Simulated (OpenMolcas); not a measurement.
# One shape, several levels: triplet H2S

Aim: a comparison of 3 runs (U-r2SCAN/pcseg-0, UB3LYP/pcseg-0, ROCCSD(T)/pcseg-0) of triplet H2S. 

The results are computed with OpenMolcas 26.06.

## Step 1: The structure to begin with

H2S has 3 atoms, charge 0, and is taken as a triplet. SMILES of the parent species: `S`. Geometry: relaxed at PBE0-D4/def2-TZVP. That shape belongs to the parent species and isn't relaxed for this state.

Bond lengths: S1–H2 1.341 Å, S1–H3 1.341 Å. Angles: H2–S1–H3 92.3°.

## Step 2: The energy at U-r2SCAN/pcseg-0 (run 1)

test.inp reads:

```
&GATEWAY
 BASLIB
 $CurrDir
 COORD
 3
 angstrom
 S        0.495500      -0.280600       0.243900
 H        0.097900       0.997700       0.162400
 H       -0.593400      -0.717100      -0.406300
 BASIS
 pcseg-0
 GROUP
 NoSym

&SEWARD
 GRIDINPUT
 Grid=UltraFine
 End of Grid

&SCF
 UHF
 SPIN
 3
 KSDFT
 2
 1.0 MGGA_X_R2SCAN
 1.0 MGGA_C_R2SCAN
 THRESHOLDS
 1e-10 1e-07 1e-07 1e-05
 PRORBITALS
 1 1
```

The basis set pcseg-0 is read from a file made from the Basis Set Exchange's data (not shown).

On the command line:

```
$ export MOLCAS_MEM=1860
$ pymolcas test.inp > test.log
```

Standard output:

```text
--- Start Module: gateway ---
[...]
--- Stop Module: gateway /rc=_RC_ALL_IS_WELL_ ---
--- Start Module: seward ---
[...]
      Basis functions           17
--- Stop Module: seward /rc=_RC_ALL_IS_WELL_ ---
--- Start Module: scf ---
[...]
       Convergence after  21 Iterations
[...]
::    Total KS-DFT energy                            -398.6192881829
[...]
      Total spin, S                                     1.0009340665
[...]
      Total electronic charge=   18.000000
      Total            charge=   -0.000000
[...]
      Dipole Moment (debye):
      Origin of the operator (angstrom)=    0.4514   -0.2556    0.2222
                   X= -3.9584E-02               Y=  2.5485E-02               Z= -1.9152E-02           Total=  5.0825E-02
      Quadrupole Moment (debye*angstrom):
[...]
--- Stop Module: scf /rc=_RC_ALL_IS_WELL_ ---
[...]
```

Wall time 8.4 s (1 thread of Intel Xeon Platinum 8488C (Sapphire Rapids), shared host); peak memory 0.37 GiB.

## Step 3: A single-point energy at UB3LYP/pcseg-0 (run 2)

test.inp reads:

```
&GATEWAY
  BASLIB=$CurrDir
  COORD
  3
  angstrom
  S        0.495500      -0.280600       0.243900
  H        0.097900       0.997700       0.162400
  H       -0.593400      -0.717100      -0.406300
  BASIS=pcseg-0
  GROUP=NoSym

&SEWARD
  GRIDINPUT
  Grid=UltraFine
  End of Grid

&SCF
  UHF
  SPIN=3
  KSDFT=B3LYP
  THRESHOLDS=1e-10 1e-07 1e-07 1e-05
  PRORBITALS=1 1
```

The basis set pcseg-0 is read from a file made from the Basis Set Exchange's data (not shown).

On the command line:

```
$ export MOLCAS_MEM=1860
$ pymolcas test.inp > test.log
```

Standard output:

```text
--- Start Module: gateway ---
[...]
--- Stop Module: gateway /rc=_RC_ALL_IS_WELL_ ---
--- Start Module: seward ---
[...]
      Basis functions           17
--- Stop Module: seward /rc=_RC_ALL_IS_WELL_ ---
--- Start Module: scf ---
[...]
       Convergence after  18 Iterations
[...]
::    Total KS-DFT energy                            -398.6758921000
[...]
      Total spin, S                                     1.0006856879
[...]
      Total electronic charge=   18.000000
      Total            charge=   -0.000000
[...]
      Dipole Moment (debye):
      Origin of the operator (angstrom)=    0.4514   -0.2556    0.2222
                   X=  4.9273E-02               Y= -2.5105E-02               Z=  2.4557E-02           Total=  6.0507E-02
      Quadrupole Moment (debye*angstrom):
[...]
--- Stop Module: scf /rc=_RC_ALL_IS_WELL_ ---
[...]
```

It took 7.2 s on 1 thread of Intel Xeon Platinum 8488C (Sapphire Rapids), shared host; peak memory 0.37 GiB.

## Step 4: A single-point energy at ROCCSD(T)/pcseg-0 (run 3)

test.inp reads:

```
* H2S CCSD(T)
>>> EXPORT MOLCAS_PRINT=2

&GATEWAY
  BasLib=$CurrDir
  Coord
  3
  angstrom
  S        0.495500      -0.280600       0.243900
  H        0.097900       0.997700       0.162400
  H       -0.593400      -0.717100      -0.406300
  Basis=pcseg-0
  Group=NoSym

&SEWARD

&SCF
  UHF
  Spin=3
  Thresholds=1e-10 1e-07 1e-07 1e-05
  PrOrbitals=1 1

&RASSCF
  FileOrb=$Project.UnaOrb
  Spin=3
  Nactel=2 0 0
  Inactive=8
  Ras2=2
  OutOrbitals=Canonical
  OrbListing=Nothing

&MOTRA
  JobIph
  Frozen=5

&CCSDT
  CCT
  Triples=3
  Iterations=80
  Accuracy=1e-08
  Extrapolation=5 4
```

The basis set pcseg-0 is read from a file made from the Basis Set Exchange's data (not shown).

On the command line:

```
$ export MOLCAS_MEM=1860
$ pymolcas test.inp > test.log
```

Standard output:

```text
--- Start Module: gateway ---
[...]
--- Stop Module: gateway /rc=_RC_ALL_IS_WELL_ ---
[...]
      Basis functions           17
[...]
       Convergence after  18 Iterations
[...]
::    Total SCF energy                               -397.9248575113
[...]
      Total spin, S                                     1.0043723986
[...]
      Number of active orbitals                  2
[...]
      Spin quantum number                      1.0
[...]
      Active orbitals                            2
[...]
      Number of CSFs                             1
[...]
      Number of root(s) required                 1
[...]
      Convergence after  7 iterations
[...]
      printout of CI-coefficients larger than  0.05 for root  1
      energy=    -397.922110
      conf/sym  11     Coeff  Weight
             1  uu   1.00000 1.00000
      Natural orbitals and occupation numbers for root  1
      sym 1:   1.000000   1.000000
      ************************************************************************************************************************
      *                                                    Final results                                                     *
[...]
::    RASSCF root number  1 Total energy:   -397.92210966
[...]
      Total electronic charge=   18.000000
      Total            charge=   -0.000000
[...]
      Dipole Moment (debye):
      Origin of the operator (angstrom)=    0.4514   -0.2556    0.2222
                   X=  3.6233E-02               Y= -2.4237E-02               Z=  1.7432E-02           Total=  4.6948E-02
      Quadrupole Moment (debye*angstrom):
[...]
--- Start Module: motra ---
[...]
      *** WARNING: Default frozen orbitals is overwritten by user input.
      *** Default values:   5
[...]
--- Stop Module: motra /rc=_RC_ALL_IS_WELL_ ---
--- Start Module: ccsdt ---
[...]
      Convergence after                    13  Iterations
      Total energy (diff) :    -397.99073331      -0.00000000
[...]
 METHOD                       : CCSD+T(CCSD)+<T3(1)WT1>+<T3(1)UT2> = CCSD(T)
[...]
       CCSD     =      -397.9907333078052
[...]
--- Stop Module: ccsdt /rc=_RC_ALL_IS_WELL_ ---
[...]
```

Wall time 3.6 s (1 thread of Intel Xeon Platinum 8488C (Sapphire Rapids), shared host); peak memory 0.37 GiB.

## Step 5: All runs side by side

| run | level | integration grid | frozen core orbitals | cc max iter | energy (Eh) | dipole moment (D) | HOMO energy (eV) | ⟨S²⟩ | wall time |
| --- | --- | --- | --- | --- | --- | --- | --- | --- | --- |
| 1 | U-r2SCAN/pcseg-0 | UltraFine | – | – | -398.619288 | 0.05 | -0.88 | 2.003 | 8.4 s |
| 2 | UB3LYP/pcseg-0 | UltraFine | – | – | -398.675892 | 0.06 | -1.36 | 2.002 | 7.2 s |
| 3 | ROCCSD(T)/pcseg-0 | – | 5 | 80 | -397.991413 | – | – | – | 3.6 s |

## Step 6: Results

| quantity | value |
| --- | --- |
| run 3: total energy | -397.99141 Eh |
| run 3: (T) correction | -0.68 mEh |

**Reading.** Totals of different functionals can't be ranked against each other. All runs together took 19 s, the longest 8.4 s.
